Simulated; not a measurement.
Smallest direct gap on the k points sampled of anatase TiO2 (metastable phase) at several levels of theory

No measured gap is used here.

```json
[
 {"level (code)": "LDA", "value (eV)": "[?]", "cell (Å³/atom)": "11.35"},
 {"level (code)": "BLYP", "value (eV)": "2.46", "cell (Å³/atom)": "11.35"},
 {"level (code)": "PBE", "value (eV)": "2.46", "cell (Å³/atom)": "11.35"},
 {"level (code)": "PBEsol", "value (eV)": "[?]", "cell (Å³/atom)": "11.35"},
 {"level (code)": "PBE-D4", "value (eV)": "2.46", "cell (Å³/atom)": "11.45"},
 {"level (code)": "rVV10", "value (eV)": "2.38", "cell (Å³/atom)": "11.74"},
 {"level (code)": "r²SCAN", "value (eV)": "2.86", "cell (Å³/atom)": "11.35"},
 {"level (code)": "r²SCAN+rVV10", "value (eV)": "2.87", "cell (Å³/atom)": "11.32"},
 {"level (code)": "r²SCAN0", "value (eV)": "5.04", "cell (Å³/atom)": "11.35"},
 {"level (code)": "r²SCAN50", "value (eV)": "[?]", "cell (Å³/atom)": "11.35"},
 {"level (code)": "r²SCANh", "value (eV)": "[?]", "cell (Å³/atom)": "11.35"},
 {"level (code)": "Hartree–Fock", "value (eV)": "13.19", "cell (Å³/atom)": "11.35"}
]
```

Question: Fill in the missing entries.

Answer: 
- LDA, value (eV): 2.36
- PBEsol, value (eV): 2.42
- r²SCAN50, value (eV): 7.45
- r²SCANh, value (eV): 3.70

At these levels the smallest gap is indirect and lower: LDA 2.01, BLYP 2.12, PBE 2.12, PBEsol 2.07, PBE-D4 2.13, rVV10 2.04, r²SCAN 2.50, r²SCAN+rVV10 2.51, r²SCAN0 4.67, r²SCAN50 7.07, r²SCANh 3.34, Hartree–Fock 12.75 eV. Computed values are for a static lattice.  Values are at the measured cell; PBE-D4 at the level's own relaxed cell; rVV10 at the level's own relaxed cell; r²SCAN+rVV10 at the level's own relaxed cell. Cutoffs and k meshes differ between the levels. The program's density-functional and Hartree–Fock values are scalar-relativistic unless marked +SOC, with PAW data made under PBE.
